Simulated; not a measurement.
**Which isomer of CH3BCl gives these data?**

These gas-phase data were calculated for one isomer of CH3BCl at PBE0-D3(BJ)/pcseg-1 (harmonic, unscaled wavenumbers; equilibrium rotational constants with average atomic masses):

```
rotational constants            : 64.21, 5.004, 4.778 GHz
all wavenumbers above 1500 cm⁻¹ : 3166, 3121, 3037
dipole moment                   : 1.44 D (PBE0/def2-TZVPD)
```

Candidates:

(1) `[CH2]BCl`, a doublet
(2) `C[B]Cl`, a doublet

Question: Which structure fits?

Answer: Candidate (2). No mode falls between 2350 and 2900 cm⁻¹, where the B–H stretch of (1) would stand.

The same quantities for all candidates:

```
     rotational constants (GHz)  wavenumbers above 1500 cm⁻¹  dipole (D)  E above the lowest, PBE0-D3(BJ)/pcseg-1 (kcal/mol)
(1)          47.34, 5.516, 4.94             3259, 3160, 2700        1.75                                                 0.0
(2)         64.21, 5.004, 4.778             3166, 3121, 3037        1.44                                                 6.7
```

Each candidate is one conformer. Open shells are spin-unrestricted. Programs: an electronic-structure code.

Time and hardware: 6 timed runs behind this (inputs of 6 atoms) needed 2.4 to 24 s of wall time each (median 9.6 s), on one thread of AMD EPYC 9R45 (Zen 5). The hosts were shared, so the times are rough. The program was a development build.
